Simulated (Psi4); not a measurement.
# CAM-B3LYP/heavy-aug-cc-pVDZ (sweep point 3) run of CH4OSi (SMILES CO[SiH])

What is the vertical ionisation energy of CH4OSi at CAM-B3LYP/heavy-aug-cc-pVDZ (sweep point 3)? The job is set up through a Python script.

Program for the calculation: Psi4 1.11.

## (1) The structure to begin with

CH4OSi has 7 atoms, charge 0, and is taken as a singlet. SMILES: `CO[SiH]`. The coordinates come from a PBE0-D4/def2-TZVP relaxation. This is one conformer, not always the lowest.

Bond lengths: C1–O2 1.410 Å, O2–Si3 1.639 Å, C1–H4 1.092 Å, C1–H5 1.095 Å, C1–H6 1.092 Å, Si3–H7 1.552 Å. Angles: C1–O2–Si3 130.6°, O2–C1–H4 109.2°, O2–C1–H5 110.9°, O2–C1–H6 109.2°, O2–Si3–H7 97.1°, H4–C1–H5 109.5°, H4–C1–H6 108.5°, H5–C1–H6 109.5°.

## (2) The energy at CAM-B3LYP/heavy-aug-cc-pVDZ (sweep point 3)

Contents of ch4osi.py:

```python
import psi4

psi4.set_memory('1600 MB')
psi4.set_num_threads(1)
psi4.core.set_output_file('psi4.out', False)

m = psi4.geometry("""
C     -0.512400     0.485500    -0.338500
O     -0.443200    -0.446500     0.717600
Si     0.796900    -1.387300     1.229900
H     -1.296400     0.180800    -1.035500
H      0.443800     0.547500    -0.868700
H     -0.769300     1.467500     0.065400
H      1.841700    -0.915600     0.184100
symmetry c1
""")

psi4.set_options({
    'reference': 'rks',
    'puream': True,
    'scf_type': 'pk',
    'dft_radial_points': 99,
    'dft_spherical_points': 590,
})

energy_value, wavefunction = psi4.energy("cam-b3lyp/heavy-aug-cc-pVDZ", return_wfn=True)
print(f'cam-b3lyp/heavy-aug-cc-pVDZ energy: {energy_value:.10f} Eh')
```

Run with:

```sh
python ch4osi.py
```

psi4.out:

```text
=> Loading Basis Set <=

    Name: HEAVY-AUG-CC-PVDZ
    Role: ORBITAL
    Keyword: BASIS

         ---------------------------------------------------------
                                   SCF
                              RKS Reference
                        1 Threads,   1525 MiB Core
         ---------------------------------------------------------

  ==> Geometry <==

    Molecular point group: c1
    Full point group: C1

    Geometry (in Angstrom), charge = 0, multiplicity = 1:

       Center              X                  Y                   Z               Mass
    ------------   -----------------  -----------------  -----------------  -----------------
         C           -0.667035013097     1.132764478532    -1.007750371504    12.000000000000
         O           -0.597835013097     0.200764478532     0.048349628496    15.994914619570
         SI           0.642264986903    -0.740035521468     0.560649628496    27.976926534650
         H           -1.451035013097     0.828064478532    -1.704750371504     1.007825032230
         H            0.289164986903     1.194764478532    -1.537950371504     1.007825032230
         H           -0.923935013097     2.114764478532    -0.603850371504     1.007825032230
         H            1.687064986903    -0.268335521468    -0.485150371504     1.007825032230

  Running in c1 symmetry.

  Rotational constants: A =      1.64706  B =      0.19858  C =      0.18332 [cm^-1]
  Rotational constants: A =  49377.58223  B =   5953.28819  C =   5495.89661 [MHz]
  Nuclear repulsion =  101.069904478392957

  Charge       = 0
  Multiplicity = 1
  Electrons    = 32
  Nalpha       = 16
  Nbeta        = 16

  ==> Algorithm <==

  SCF Algorithm Type is PK.
  DIIS enabled.
  MOM disabled.
  Fractional occupation disabled.
  Guess Type is SAD.
  Energy threshold   = 1.00e-06
  Density threshold  = 1.00e-06
  Integral threshold = 1.00e-12

  ==> Primary Basis <==

  Basis Set: HEAVY-AUG-CC-PVDZ
    Blend: HEAVY-AUG-CC-PVDZ
    Number of shells: 41
    Number of basis functions: 93
    Number of Cartesian functions: 99
    Spherical Harmonics?: true
    Max angular momentum: 2

  ==> DFT Potential <==

   => LibXC <=

    Version 7.1.2

   => Composite Functional: CAM-B3LYP <=

    CAM-B3LYP Hyb-GGA Exchange-Correlation Functional

    Deriv               =              1
    GGA                 =           TRUE
    Meta                =          FALSE

    Exchange Hybrid     =           TRUE
    MP2 Hybrid          =          FALSE

   => Exchange Functionals <=

    0.3500         Becke 88 [omega = 0.3300]
    0.4600   Short-range recipe for B88 functional - erf [omega = 0.3300]

   => Exact (HF) Exchange <=

    0.4600            HF,LR [omega = 0.3300]
    0.1900               HF

   => Correlation Functionals <=

    0.1900   Vosko, Wilk & Nusair (VWN5)
    0.8100   Lee, Yang & Parr

   => LibXC Density Thresholds  <==

    XC_HYB_GGA_XC_CAM_B3LYP:  1.00E-14

   => Molecular Quadrature <=

    Radial Scheme          =       TREUTLER
    Pruning Scheme         =           NONE
    Nuclear Scheme         =       TREUTLER

    Blocking Scheme        =         OCTREE
    BS radius alpha        =              1
    Pruning alpha          =              1
    Radial Points          =             99
    Spherical Points       =            590
    Total Points           =         392536
    Total Blocks           =           2828
    Max Points             =            256
    Max Functions          =             93
    Weights Tolerance      =       1.00E-15

  ==> Integral Setup <==

  Using in-core PK algorithm.
   Calculation information:
      Number of atoms:                   7
      Number of AO shells:              41
      Number of primitives:            123
      Number of atomic orbitals:        99
      Number of basis functions:        93

      Integral cutoff                 1.00e-12
      Number of threads:                 1

  Performing in-core PK
  Using 28665018 doubles for integral storage.
  We computed 371036 shell quartets total.
  Whereas there are 371091 unique shell quartets.

  Computing range-separated integrals for PK
  We computed 371036 wK shell quartets total.
  Whereas there are 371091 wK unique shell quartets.

  ==> DiskJK: Disk-Based J/K Matrices <==

    J tasked:                  Yes
    K tasked:                  Yes
    wK tasked:                 Yes
    Omega:               3.300E-01
    Memory [MiB]:              570
    Schwarz Cutoff:          1E-12

  Cached 50.0% of DFT collocation blocks in 0.502 [GiB].

  Minimum eigenvalue in the overlap matrix is 1.0143039976E-03.
  Reciprocal condition number of the overlap matrix is 1.3838765720E-04.
    Using symmetric orthogonalization.

  ==> Pre-Iterations <==

  SCF Guess: Superposition of Atomic Densities via on-the-fly atomic UHF (no occupation information).

   -------------------------
    Irrep   Nso     Nmo
   -------------------------
     A         93      93
   -------------------------
    Total      93      93
   -------------------------

  ==> Iterations <==

                        Total Energy        Delta E     RMS |[F,P]|

   @RKS iter SAD:  -404.48257619817031   -4.04483e+02   0.00000e+00
   @RKS iter   1:  -404.97842505899177   -4.95849e-01   6.88854e-03 ADIIS/DIIS
   @RKS iter   2:  -404.74222152583354    2.36204e-01   1.08071e-02 ADIIS/DIIS
   @RKS iter   3:  -405.15884915436709   -4.16628e-01   1.17937e-03 ADIIS/DIIS
   @RKS iter   4:  -405.16336462941473   -4.51548e-03   3.80373e-04 ADIIS/DIIS
   @RKS iter   5:  -405.16394540392707   -5.80775e-04   7.08294e-05 DIIS
   @RKS iter   6:  -405.16396977257102   -2.43686e-05   9.18159e-06 DIIS
   @RKS iter   7:  -405.16397046738848   -6.94817e-07   2.07249e-06 DIIS
   @RKS iter   8:  -405.16397050480560   -3.74171e-08   5.70378e-07 DIIS
  Energy and wave function converged.

  ==> Post-Iterations <==

   Electrons on quadrature grid:
      Ntotal   =   32.0000008166 ; deviation = 8.166e-07

    Orbital Energies [Eh]
    ---------------------

    Doubly Occupied:

       1A    -66.241074     2A    -19.241852     3A    -10.315637
       4A     -5.381692     5A     -3.744002     6A     -3.740535
       7A     -3.735016     8A     -1.116516     9A     -0.782506
      10A     -0.609666    11A     -0.536757    12A     -0.534672
      13A     -0.473193    14A     -0.388425    15A     -0.386901
      16A     -0.288286

    Virtual:

      17A     -0.036309    18A      0.024922    19A      0.034525
      20A      0.048550    21A      0.059429    22A      0.062732
      23A      0.075643    24A      0.081892    25A      0.109149
      26A      0.119800    27A      0.147521    28A      0.150252
      29A      0.184176    30A      0.211081    31A      0.215287
      32A      0.227912    33A      0.228144    34A      0.257294
      35A      0.271386    36A      0.287094    37A      0.298739
      38A      0.308478    39A      0.340879    40A      0.365212
      41A      0.376837    42A      0.393239    43A      0.445992
      44A      0.466424    45A      0.489856    46A      0.498735
      47A      0.530277    48A      0.551221    49A      0.570372
      50A      0.586468    51A      0.617494    52A      0.632993
      53A      0.719360    54A      0.761149    55A      0.778598
      56A      0.811844    57A      0.849415    58A      0.911890
      59A      0.935207    60A      0.962325    61A      1.059160
      62A      1.074105    63A      1.129972    64A      1.234589
      65A      1.251096    66A      1.280125    67A      1.347656
      68A      1.372842    69A      1.468620    70A      1.480340
      71A      1.514995    72A      1.536652    73A      1.584837
      74A      1.653257    75A      1.754211    76A      1.782268
      77A      1.822812    78A      1.926875    79A      1.968506
      80A      2.010558    81A      2.094346    82A      2.249122
      83A      2.404646    84A      2.429897    85A      2.516817
      86A      2.547032    87A      2.643137    88A      2.883277
      89A      3.369639    90A      3.402172    91A      3.479931
      92A      3.499358    93A      3.603040

    Final Occupation by Irrep:
              A
    DOCC [    16 ]
    NA   [    16 ]
    NB   [    16 ]

  @RKS Final Energy:  -405.16397050480560

   => Energetics <=

    Nuclear Repulsion Energy =            101.0699044783929565
    One-Electron Energy =                -758.7603054125413564
    Two-Electron Energy =                 279.6650506378385330
    DFT Exchange-Correlation Energy =     -27.1386202084957162
    Empirical Dispersion Energy =           0.0000000000000000
    VV10 Nonlocal Energy =                  0.0000000000000000
    Total Energy =                       -405.1639705048056044

Computation Completed

Properties will be evaluated at   0.000000,   0.000000,   0.000000 [a0]

Properties computed using the SCF density matrix

 Multipole Moments:

 ------------------------------------------------------------------------------------
     Multipole            Electronic (a.u.)      Nuclear  (a.u.)        Total (a.u.)
 ------------------------------------------------------------------------------------

 L = 1.  Multiply by 2.5417464519 to convert [e a0] to [Debye]
 Dipole X            :          0.3732989           -0.3626770            0.0106218
 Dipole Y            :         -3.1844253            3.6121422            0.4277169
 Dipole Z            :          3.5437197           -4.0483827           -0.5046630
 Magnitude           :                                                    0.6616187

 ------------------------------------------------------------------------------------

	total time  =         18 seconds =       0.30 minutes
```

On the terminal:

```text
cam-b3lyp/heavy-aug-cc-pVDZ energy: -405.1639705048 Eh
```

Run time: 20 s. Hardware: 1 thread of AMD EPYC 9R14 (Zen 4), shared host; peak memory 1 GiB.

(Continued in part 2 of 2.)
